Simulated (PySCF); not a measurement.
Input for PySCF:
```python
from pyscf import gto, scf, mp

mol = gto.Mole()
mol.atom = '''
    C    -0.01927668    0.75112854    0.00090995
    O    -0.01945091   -0.71002909    0.07309383
    H    -1.05393514    1.08479565    0.06211764
    H     0.89956319   -1.05604335    0.06619891
    H     0.52546643    1.12435414    0.86667889
    H     0.43988827    1.11244731   -0.91822338
    H    -0.53971541   -1.09209225   -0.66698245
'''
mol.basis = '3-21g'
mol.spin = 1
mol.verbose = 5
mol.build()

mf = scf.UHF(mol)
mf.kernel()

pt = mp.MP2(mf)
pt.kernel()
print('E(MP2) = %.10f' % pt.e_tot)
```

### Question
What MP2 correlation energy does MP2/3-21G (PySCF) give?

### Answer
-0.2279 Eh

### Question
Give the SCF-reference dipole moment at the level MP2/3-21G.

### Answer
1.78 D

### Question
What is the computed SCF-reference <S^2> (MP2/3-21G)?

### Answer
0.758

### Question
Estimate the SCF-reference HOMO energy that MP2/3-21G returns for this input.

### Answer
-2.52 eV

### Question
What is the computed nuclear repulsion energy (MP2/3-21G)?

### Answer
46.4113 Eh

### Question
Estimate the number of basis functions that MP2/3-21G returns for this input.

### Answer
28

The species is the neutral radical CH3OH2, held at the geometry of protonated methanol (the cation) and not relaxed. Its unpaired electron is loosely bound, and 3-21G has no diffuse functions to describe it, so the HOMO energy and dipole moment depend strongly on the basis. These values belong to the state on which the SCF converged, which isn't shown to be the lowest.
